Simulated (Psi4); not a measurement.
# H2O2 (hydrogen peroxide) at PBE/def2-TZVP

Aim: the energy change on altering one bond length of H2O2 (hydrogen peroxide) at PBE/def2-TZVP, from 2 runs. 

The results are computed with Psi4 1.11.

## 1. The system as given

H2O2 has 4 atoms, charge 0, and is taken as a singlet. SMILES: `OO`. The coordinates come from a PBE0-D4/def2-TZVP relaxation.

Bond lengths: O1–O2 1.426 Å, O1–H3 0.965 Å, O2–H4 0.965 Å. Angles: O1–O2–H4 101.1°, O2–O1–H3 101.1°.

## 2. The energy at PBE/def2-TZVP

File h2o2.inp:

```
memory 1600 MB

molecule {
  O     -0.91991868    -1.09811985     0.05782562
  O      0.09127377     1.37647651     0.39098434
  H      0.35224495    -2.11082408     0.88325799
  H      0.47639996     1.83265640    -1.33206795
  units bohr
  symmetry c1
}

set globals {
  basis def2-TZVP
  puream true
  scf_type pk
  dft_radial_points 99
  dft_spherical_points 590
}

energy('pbe')
print_variables()
```

Command:

```
$ psi4 h2o2.inp h2o2.out -n 1
```

h2o2.out:

```text
[...]
  Running in c1 symmetry.
[...]
  Nuclear repulsion =   37.283118750301384
[...]
  Multiplicity = 1
[...]
  Nalpha       = 9
  Nbeta        = 9
[...]
    Number of basis functions: 74
[...]
   @RKS iter   1:  -151.32384575170752   -2.20587e-01   8.45994e-03 ADIIS/DIIS
[...]
   @RKS iter   7:  -151.46318840044049   -3.31050e-08   7.53671e-07 DIIS
[...]
    Orbital Energies [Eh]
    ---------------------
    Doubly Occupied:
       1A    -18.804088     2A    -18.804049     3A     -1.042292
       4A     -0.819348     5A     -0.497186     6A     -0.439617
       7A     -0.376004     8A     -0.268440     9A     -0.227632
[...]
  @RKS Final Energy:  -151.46318840044049
   => Energetics <=
    Nuclear Repulsion Energy =             37.2831187503013837
    One-Electron Energy =                -282.2969987538410805
    Two-Electron Energy =                 111.2562842083869015
    DFT Exchange-Correlation Energy =     -17.7055926052877055
    Empirical Dispersion Energy =           0.0000000000000000
    VV10 Nonlocal Energy =                  0.0000000000000000
    Total Energy =                       -151.4631884004404867
[...]
 Multipole Moments:
 ------------------------------------------------------------------------------------
     Multipole            Electronic (a.u.)      Nuclear  (a.u.)        Total (a.u.)
 ------------------------------------------------------------------------------------
 L = 1.  Multiply by 2.5417464519 to convert [e a0] to [Debye]
 Dipole X            :         -0.1700433            0.7731780            0.6031347
 Dipole Y            :          0.0570494           -0.2596362           -0.2025868
 Dipole Z            :          0.0920713           -0.4187680           -0.3266967
 Magnitude           :                                                    0.7152227
[...]
```

It took 4.5 s on 1 thread of Intel Xeon 6975P-C (Granite Rapids), shared host; peak memory 0.72 GiB.

## 3. The distorted shape, same level

File calc.inp:

```
memory 1600 mb

molecule mol {
  O     -1.11249311    -1.32622302     0.91940278
  O     -0.10130066     1.14837334     1.25256150
  H      0.15967052    -2.33892725     1.74483515
  H      0.47639996     1.83265640    -1.33206795
  units au
  symmetry c1
}

set {
  puream               true
  scf_type             pk
  dft_radial_points    99
  dft_spherical_points 590
}

energy("pbe/def2-TZVP")
print_variables()
```

Command:

```
$ psi4 calc.inp calc.out -n 1
```

calc.out:

```text
[...]
  Running in c1 symmetry.
[...]
  Nuclear repulsion =   35.435323826270832
[...]
  Multiplicity = 1
[...]
  Nalpha       = 9
  Nbeta        = 9
[...]
    Number of basis functions: 74
[...]
   @RKS iter   1:  -151.21030882505079   -2.59272e-01   8.93600e-03 DIIS/ADIIS
[...]
   @RKS iter  10:  -151.39307061959011   -1.08742e-08   1.53266e-07 DIIS
[...]
    Orbital Energies [Eh]
    ---------------------
    Doubly Occupied:
       1A    -18.830133     2A    -18.809938     3A     -1.026651
       4A     -0.778333     5A     -0.471139     6A     -0.415841
       7A     -0.373731     8A     -0.261992     9A     -0.224388
[...]
  @RKS Final Energy:  -151.39307061959011
   => Energetics <=
    Nuclear Repulsion Energy =             35.4353238262708317
    One-Electron Energy =                -278.7368036567226000
    Two-Electron Energy =                 109.4630376538307246
    DFT Exchange-Correlation Energy =     -17.5546284429690616
    Empirical Dispersion Energy =           0.0000000000000000
    VV10 Nonlocal Energy =                  0.0000000000000000
    Total Energy =                       -151.3930706195901053
[...]
 Multipole Moments:
 ------------------------------------------------------------------------------------
     Multipole            Electronic (a.u.)      Nuclear  (a.u.)        Total (a.u.)
 ------------------------------------------------------------------------------------
 L = 1.  Multiply by 2.5417464519 to convert [e a0] to [Debye]
 Dipole X            :         -0.2990311            0.8630200            0.5639889
 Dipole Y            :         -0.1362375           -0.1532188           -0.2894564
 Dipole Z            :          0.5226596           -0.8207209           -0.2980614
 Magnitude           :                                                    0.7005063
[...]
```

Wall time 5.4 s (1 thread of Intel Xeon 6975P-C (Granite Rapids), shared host); peak memory 0.71 GiB.

## 4. What came out

At PBE/def2-TZVP:

```
                                                         quantity          value
                                        first shape: total energy  -151.46319 Eh
                                       first shape: dipole moment         1.82 D
                                         first shape: HOMO energy       -6.19 eV
                                         first shape: LUMO energy       -0.70 eV
                                       first shape: HOMO–LUMO gap        5.50 eV
                                    distorted shape: total energy  -151.39307 Eh
                                   distorted shape: dipole moment         1.78 D
                                     distorted shape: HOMO energy       -6.11 eV
                                     distorted shape: LUMO energy       -3.11 eV
                                   distorted shape: HOMO–LUMO gap        2.99 eV
energy change with the O2–H4 bond stretched from 0.965 to 1.447 Å       1.908 eV
```

One bond (distorted shape) is far stretched, which a spin-restricted single reference describes badly; a broken-symmetry solution may lie lower. With the O2–H4 bond stretched from 0.965 to 1.447 Å the energy rises by 1.91 eV (44 kcal/mol). The first shape isn't relaxed at this level, so the change isn't measured from a minimum. A restricted reference can't describe the breaking bond well at this length.
